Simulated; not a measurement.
Compare A (`CC(=N)C=S`) with its isomer B (`CC1(S)C=N1`).

Isolated molecules relaxed with PBE0-D4/def2-TZVP; ΔE leaves out vibrations. CCSD(T)/CBS is the MP2 limit (def2-TZVPP, def2-QZVPP) plus CCSD(T) − MP2 in def2-TZVPP, frozen cores. DFT in def2-TZVPP. B3LYP here is the variant with VWN-RPA as its local correlation; programs differ in this. One conformer a species, not always the lowest.

A:

```xyz
10

C    -0.7069   -0.1793    1.1203
C    -0.0071    0.3689   -0.0811
N    -0.0365    1.6079   -0.3455
C     0.7119   -0.6317   -0.9251
S     1.5337   -0.2987   -2.2655
H    -1.1962    0.6245    1.6662
H     0.0037   -0.6864    1.7804
H    -1.4527   -0.9233    0.8237
H     0.4994    1.7808   -1.2041
H     0.6509   -1.6628   -0.5694
```

B:

```xyz
10

C     1.2592    0.3152   -0.2986
C    -0.1695    0.0754    0.0915
S    -1.1830    1.5307   -0.2231
C    -0.7544   -1.2254    0.2188
N    -0.4623   -0.7286    1.3343
H     1.6643    1.1733    0.2441
H     1.3425    0.5188   -1.3692
H     1.8627   -0.5616   -0.0618
H    -2.3290    1.0155    0.2456
H    -1.2308   -2.1134   -0.1815
```

(1) Which isomer does CCSD(T)/CBS put lower? Give the gap. (Best estimate.)

(2) Give E(B) − E(A) in kJ/mol with B3LYP, r2SCAN-D4, B3LYP-D4, CCSD(T)/def2-TZVPP, CCSD/def2-TZVPP, ωB97M-V, PBE0-D4. (Estimate.)

Largest T1 diagnostic: 0.014.

## Answers

(1) The calculation gave: A, by 107.3 kJ/mol.

(2) The calculation gave: B3LYP 117.7, r2SCAN-D4 104.0, B3LYP-D4 116.3, CCSD(T)/def2-TZVPP 111.0, CCSD/def2-TZVPP 108.2, ωB97M-V 101.0, PBE0-D4 97.6. None reverses the order clearly.

In def2-TZVPP, CCSD(T) changes the Hartree–Fock value by −4.1 kJ/mol (the triples alone add +2.8 kJ/mol) and MP2 changes it by −14.9 kJ/mol. From PBE to PBE0 (25 % exact exchange), in def2-TZVPP and without D4, E(B) − E(A) moves by −4.6 kJ/mol.

Wall times of runs on species here (10 atoms): PBE0-D4/def2-TZVPP single point (2 runs), 1.9 to 2.1 s each; r2SCAN-D4/def2-TZVPP single point (2 runs), 3.1 to 3.2 s each; B97M-V/def2-TZVPP single point, 5.5 s; PBE0-D4/def2-TZVP relaxation (2 runs), 18 to 19 s each; MP2/def2-QZVPP single point (2 runs), 15 to 22 s each; PBE0-D4/def2-TZVP vibrational analysis, 1.7 min. They ran on 4 threads of AMD EPYC 7B13 or Arm Neoverse V2. The hosts were shared, so the times are rough. The program was a development build.
